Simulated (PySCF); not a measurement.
CHF3, SMILES FC(F)F (B3LYP/def2-SVP optimised geometry):

```
5

F     -0.882    -0.930    -1.116
C     -0.454    -0.335     0.000
F     -0.881     0.930     0.000
F      0.882    -0.335     0.000
H     -0.836    -0.867     0.888
```

Method: PySCF with B3LYP/def2-TZVP.

What are the frontier orbital energies and the dipole moment?

HOMO-2 -12.25 eV, HOMO-1 -11.64 eV, HOMO -11.09 eV, LUMO 1.48 eV, LUMO+1 2.69 eV; dipole moment 1.56 D.

On the same geometry PBE/def2-TZVP (PySCF) gives HOMO-2 -10.36 eV, HOMO-1 -9.74 eV, HOMO -9.40 eV, LUMO 1.08 eV, LUMO+1 2.01 eV; dipole moment 1.43 D.

Meta-Löwdin charges at B3LYP/def2-TZVP: F1 -0.27, C2 0.70, F3 -0.27, F4 -0.27, H5 0.12.
